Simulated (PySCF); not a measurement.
Gas-phase reaction: 4 t-C2H2Cl2 + C2H2 (acetylene) = 2 C2Cl4 + 2 C3H5 (allyl)

Computed with PySCF and rigid-rotor harmonic-oscillator thermochemistry at 1 bar. S°(298 K) at PBE0/def2-TZVP differs from the NASA 1993 table for C3H5 (allyl) (-17 J/mol/K); whether the harmonic model or the table's entry is off was not settled. † marks an energy on the PBE0/def2-TZVP geometry and frequencies; other levels use their own. MP2 and CCSD(T) freeze the core. Open shells (unrestricted): C3H5 (allyl) (multiplicity 2); the rest are closed-shell singlets. MP2 isn't extrapolated to the basis-set limit; its ΔH°(298 K) is 79.1 kJ in def2-SVP and 100.7 kJ in def2-TZVPP. CCSD(T) isn't extrapolated to the basis-set limit; its ΔH°(298 K) is 46.0 kJ in def2-SVP and 66.8 kJ in def2-TZVPP. The harmonic model lacks anharmonicity and excited electronic states, which grow with temperature; levels with a mode under 35 cm⁻¹ are left out. Soft modes under 120 cm⁻¹ make the harmonic entropy rough for C2Cl4. Warning, spin contamination: C3H5 (allyl) (CCSD(T)/def2-TZVPP†, MP2/def2-TZVPP†).

ΔH° and ΔS° at 298 K: CCSD(T)/def2-TZVPP† 67 kJ, -164 J/K; MP2/def2-TZVPP† 101 kJ, -164 J/K; PBE0/def2-TZVP 13 kJ, -164 J/K; r2SCAN/def2-TZVP† -14 kJ, -164 J/K.

With the heat capacities included, give log10 K (1 bar) at 500, 600, 800, 1600, 2000 K from CCSD(T)/def2-TZVPP†, MP2/def2-TZVPP†, PBE0/def2-TZVP, r2SCAN/def2-TZVP†.


```
T (K)  CCSD(T)/def2-TZVPP†  MP2/def2-TZVPP†  PBE0/def2-TZVP  r2SCAN/def2-TZVP†
-----  -------------------  ---------------  --------------  -----------------
500                  -15.5            -19.0            -9.9               -7.1
600                  -14.3            -17.3            -9.6               -7.3
800                  -12.8            -15.0            -9.2               -7.5
1600                 -10.3            -11.4            -8.5               -7.6
2000                  -9.7            -10.6            -8.3               -7.6
```
